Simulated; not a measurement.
Dimer: HCl (SMILES Cl) (first 2 atoms) with H2S (SMILES S); geometry from B3LYP-D3(BJ)/def2-TZVP, rigid monomers moved along the line of their centres of mass till H2···S3 is 2.15 Å.
(charge 0, multiplicity 1):
| atom | x (Å) | y (Å) | z (Å) |
|---|---|---|---|
| Cl | -0.2347 | 0.3158 | -0.7019 |
| H | -0.5117 | 0.4862 | 0.5567 |
| S | -0.8626 | 0.5982 | 2.6739 |
| H | 0.4314 | 0.3637 | 2.9482 |
| H | -1.1772 | -0.7063 | 2.7370 |

Interaction energies are E(AB) − E(A) − E(B) at the monomers' geometry in the complex; basis-set methods are counterpoise corrected.

Cores are frozen in the correlated methods. CBS: X⁻³ extrapolation of the correlation energy, Hartree–Fock from the larger set.

The values were computed with an electronic-structure code (Gaussian basis) for Hartree–Fock, density functionals and correlated methods. Each number belongs to the level named beside it.

The comparison value is -2.44 kcal/mol (MP2/CBS(aug-cc-pV(T+d)Z, aug-cc-pV(Q+d)Z) + ΔCCSD(T)/aug-cc-pV(T+d)Z). It is a level with limits of its own, not the exact answer.

**Question.** Order these levels by how close they come to the comparison value for the interaction energy, closest first: wB97M-V/def2-TZVPPD, CCSD(T)/aug-cc-pV(D+d)Z, PBE0/def2-TZVPPD, B3LYP/def2-TZVPPD. Give each level's value less the comparison value.

**Answer.** wB97M-V/def2-TZVPPD (0.11 kcal/mol), B3LYP/def2-TZVPPD (0.56 kcal/mol), PBE0/def2-TZVPPD (-0.80 kcal/mol), CCSD(T)/aug-cc-pV(D+d)Z (1.52 kcal/mol)

The program is a quantum-chemistry and plane-wave code.
